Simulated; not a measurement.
## Volume per atom (Å³) in related cells

A. Cr (bcc, Im-3m), antiparallel moments
B. Fe (bcc, Im-3m), parallel moments

Plane-wave PAW calculations with the program, its PAW set soft_1. Each column's cells are at rest at that level. Cells are local rest points, mostly with their start's symmetry.

| cell | PBE |
|---|---|
| A | 11.75 |
| B | 11.35 |

With PBE the value of A exceeds that of B by 0.4 Å³.
